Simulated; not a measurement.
We consider GeS (Pnma, No. 62), described by r²SCAN-D4 (plane waves, PAW).

Settings: plane-wave cutoff 560 eV, 16×14×6 k mesh (along the axes of the cell as run), Fermi–Dirac smearing 0.05 eV, scalar-relativistic PAW data made under PBE.

Energies at three volumes about the minimum:

| V (Å³/atom) | E − E_lowest (meV/atom) |
|---|---|
| 20.824 | 0.69 |
| 21.249 | 0.00 |
| 21.674 | 0.56 |

Fit a parabola by hand: where is the minimum, and what is the bulk modulus?

Slopes: (0.00 − 0.69)/(21.249 − 20.824) = -1.624 and (0.56 − 0.00)/(21.674 − 21.249) = 1.318 meV/Å³. Curvature E″ = 2 × (1.318 − (-1.624))/(21.674 − 20.824) = 6.922 meV/Å⁶. From the middle of the first interval, the slope vanishes at V0 = 21.0365 − (-1.624)/6.922 = 21.271 Å³/atom. B = V0 E″ = 21.271 × 6.922 meV/Å³ × 0.1602 GPa per meV/Å³ = 23.6 GPa. The full Birch–Murnaghan fit to all volumes gives V0 = 21.260 Å³/atom and B0 = 23.5 GPa.

Shape and atoms are relaxed at each volume.

Note: the bulk modulus comes from volumes at which shape and atoms were relaxed.
